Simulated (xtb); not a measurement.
Species: H3N, SMILES `N` (charge 0, multiplicity 1).

Question: Give a relaxed geometry from GFN2-xTB run with xtb 6.7.1.

Answer: The end point of this relaxation (ammonia has a single, pyramidal conformer; outside a Z-matrix the atoms follow the SMILES, hydrogens last).
Z-matrix (Å, degrees):
```
N
H 1 1.0126
H 1 1.0126 2 107.67
H 1 1.0126 2 107.67 3 -115.85
```
